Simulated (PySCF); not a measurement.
Gas-phase reaction: i-Si₄H₁₀ + t-C₂H₂Cl₂ ⇌ (CH₃)₂SiCl₂ + c-Si₃H₆

Computed with PySCF and rigid-rotor harmonic-oscillator thermochemistry at 1 bar. † marks an energy on the PBE0/def2-TZVP geometry and frequencies; other levels use their own. 6-31G* has spherical d functions here. All species are closed-shell singlets. B3LYP is the form with VWN-RPA correlation. c-Si₃H₆: computed as isolated molecules; such fragments, hydroxides, amides, oligomers or adducts are transient or little studied in the gas.

B3LYP/def2-TZVP† gives ΔH°(298 K) = -324 kJ.

**Question.** What do PBE0/def2-SVP†, B3LYP/6-31G*, HF/def2-TZVP† give?

**Answer.** PBE0/def2-SVP†: -346 kJ; B3LYP/6-31G*: -313 kJ; HF/def2-TZVP†: -327 kJ. For scale, ΔH°(298 K) is -324 kJ at this level, -357 kJ at ωB97M-V/def2-TZVP†, and runs from -362 to -304 kJ over the 17 levels computed.
